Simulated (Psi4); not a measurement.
# MP2/aug-cc-pVDZ (density fitting, density fitting for correlation, sweep point 4) run of C2H2F2 (vinylidene fluoride)

Aim: the energy change on altering one bond length of C2H2F2 (vinylidene fluoride) at MP2/aug-cc-pVDZ (density fitting, density fitting for correlation, sweep point 4), from 2 runs. 

Program for the calculation: Psi4 1.11.

**1. Starting point**

C2H2F2: 6 atoms, total charge 0, spin state singlet. SMILES: `C=C(F)F`. The coordinates come from a PBE0-D4/def2-TZVP relaxation.

Bond lengths: C1–C2 1.315 Å, C2–F3 1.313 Å, C2–F4 1.313 Å, C1–H5 1.079 Å, C1–H6 1.079 Å. Angles: C1–C2–F3 125.2°, C1–C2–F4 125.2°, F3–C2–F4 109.6°, C2–C1–H5 119.7°, C2–C1–H6 119.7°, H5–C1–H6 120.6°.

**2. The energy at MP2/aug-cc-pVDZ (density fitting, density fitting for correlation, sweep point 4)**

job.inp reads:

```
memory 1.6 GB

molecule molecule1 {
  0 1
  C     -0.115900     0.471000    -0.544400
  C      0.105000    -0.394600     0.420100
  F     -0.454900    -0.363600     1.607600
  F      0.919200    -1.422100     0.343000
  H      0.394200     0.360600    -1.488400
  H     -0.805600     1.284800    -0.384200
  symmetry c1
}

set {
  basis           aug-cc-pVDZ
  reference       rhf
  puream          true
  scf_type        df
  num_frozen_docc 4
}

result, w = energy("mp2", return_wfn=True)
print_variables()
```

Run with:

```
$ psi4 -i job.inp -o job.out -n 1
```

job.out:

```text
[...]
  Running in c1 symmetry.
[...]
  Nuclear repulsion =  118.253191627133290
[...]
  Multiplicity = 1
[...]
  Nalpha       = 16
  Nbeta        = 16
[...]
    Number of basis functions: 110
[...]
   @DF-RHF iter   1:  -275.66476155117721   -5.71102e-01   4.31811e-03 ADIIS/DIIS
[...]
   @DF-RHF iter  11:  -275.77644976046093   -3.43903e-11   6.57511e-09 DIIS
[...]
    Orbital Energies [Eh]
    ---------------------
    Doubly Occupied:
       1A    -26.361132     2A    -26.361110     3A    -11.437361
       4A    -11.251585     5A     -1.716379     6A     -1.649167
       7A     -1.076684     8A     -0.893470     9A     -0.810182
      10A     -0.767669    11A     -0.755430    12A     -0.692221
      13A     -0.670095    14A     -0.639401    15A     -0.598220
      16A     -0.393472
[...]
  @DF-RHF Final Energy:  -275.77644976046093
   => Energetics <=
    Nuclear Repulsion Energy =            118.2531916271332904
    One-Electron Energy =                -615.9121279677028724
    Two-Electron Energy =                 221.8824865801086617
    Total Energy =                       -275.7764497604609346
[...]
 Multipole Moments:
 ------------------------------------------------------------------------------------
     Multipole            Electronic (a.u.)      Nuclear  (a.u.)        Total (a.u.)
 ------------------------------------------------------------------------------------
 L = 1.  Multiply by 2.5417464519 to convert [e a0] to [Debye]
 Dipole X            :          0.7230101           -0.8221528           -0.0991427
 Dipole Y            :         -2.8328988            3.2212958            0.3883970
 Dipole Z            :          3.1566102           -3.5894198           -0.4328096
 Magnitude           :                                                    0.5899200
[...]
```

Wall time 2 s (1 thread of Intel Xeon 6975P-C (Granite Rapids), shared host); peak memory 0.24 GiB.

**3. The distorted shape, same level**

job.inp reads:

```
memory 1600 mb

molecule {
  0 1
  C     -0.292623     1.163493    -1.316014
  C      0.105000    -0.394600     0.420100
  F     -0.454900    -0.363600     1.607600
  F      0.919200    -1.422100     0.343000
  H      0.217477     1.053093    -2.260014
  H     -0.982323     1.977293    -1.155814
  units angstrom
  symmetry c1
}

set puream true
set scf_type df
set num_frozen_docc 4

E, wfn = energy("mp2/aug-cc-pVDZ", return_wfn=True)
```

Run with:

```
$ psi4 job.inp job.out -n 1
```

job.out:

```text
[...]
  Running in c1 symmetry.
[...]
  Nuclear repulsion =  101.980824269287567
[...]
  Multiplicity = 1
[...]
  Nalpha       = 16
  Nbeta        = 16
[...]
    Number of basis functions: 110
[...]
   @DF-RHF iter   1:  -275.09955222999446   -8.58864e-01   6.66004e-03 DIIS/ADIIS
[...]
   @DF-RHF iter  18:  -275.49560633980127   -2.14357e-10   3.23208e-09 DIIS
[...]
    Orbital Energies [Eh]
    ---------------------
    Doubly Occupied:
       1A    -26.427390     2A    -26.427363     3A    -11.537578
       4A    -11.279081     5A     -1.777135     6A     -1.708040
       7A     -0.996116     8A     -0.865280     9A     -0.859606
      10A     -0.820504    11A     -0.806426    12A     -0.733904
      13A     -0.724221    14A     -0.580541    15A     -0.521200
      16A     -0.296073
[...]
  @DF-RHF Final Energy:  -275.49560633980127
   => Energetics <=
    Nuclear Repulsion Energy =            101.9808242692875666
    One-Electron Energy =                -582.2319441644384597
    Two-Electron Energy =                 204.7555135553496655
    Total Energy =                       -275.4956063398012702
[...]
 Multipole Moments:
 ------------------------------------------------------------------------------------
     Multipole            Electronic (a.u.)      Nuclear  (a.u.)        Total (a.u.)
 ------------------------------------------------------------------------------------
 L = 1.  Multiply by 2.5417464519 to convert [e a0] to [Debye]
 Dipole X            :          1.2454144           -1.1539530            0.0914614
 Dipole Y            :         -4.8804425            4.5214624           -0.3589801
 Dipole Z            :          5.4380020           -5.0381373            0.3998646
 Magnitude           :                                                    0.5450905
[...]
```

Run time: 2.3 s. Hardware: 1 thread of Intel Xeon 6975P-C (Granite Rapids), shared host; peak memory 0.23 GiB.

**4. Results**

Level: MP2/aug-cc-pVDZ (density fitting, density fitting for correlation, sweep point 4), 4 core orbitals frozen.

```
                                                         quantity          value
                                        first shape: total energy  -276.44909 Eh
                 first shape: HOMO energy (Hartree–Fock orbitals)      -10.71 eV
                 first shape: LUMO energy (Hartree–Fock orbitals)        1.02 eV
               first shape: HOMO–LUMO gap (Hartree–Fock orbitals)       11.73 eV
         first shape: correlation energy (4 core orbitals frozen)     -672.6 mEh
                                    distorted shape: total energy  -276.16002 Eh
             distorted shape: HOMO energy (Hartree–Fock orbitals)       -8.06 eV
             distorted shape: LUMO energy (Hartree–Fock orbitals)        0.97 eV
           distorted shape: HOMO–LUMO gap (Hartree–Fock orbitals)        9.03 eV
     distorted shape: correlation energy (4 core orbitals frozen)     -664.4 mEh
energy change with the C1–C2 bond stretched from 1.315 to 2.366 Å       7.866 eV
```

One bond (distorted shape) is far stretched, which a spin-restricted single reference describes badly; perturbation theory on it can break down and give far too much correlation. With the C1–C2 bond stretched from 1.315 to 2.366 Å the energy rises by 7.87 eV (759 kJ/mol). The first shape isn't relaxed at this level, so the change isn't measured from a minimum. A restricted reference can't describe the breaking bond well at this length.
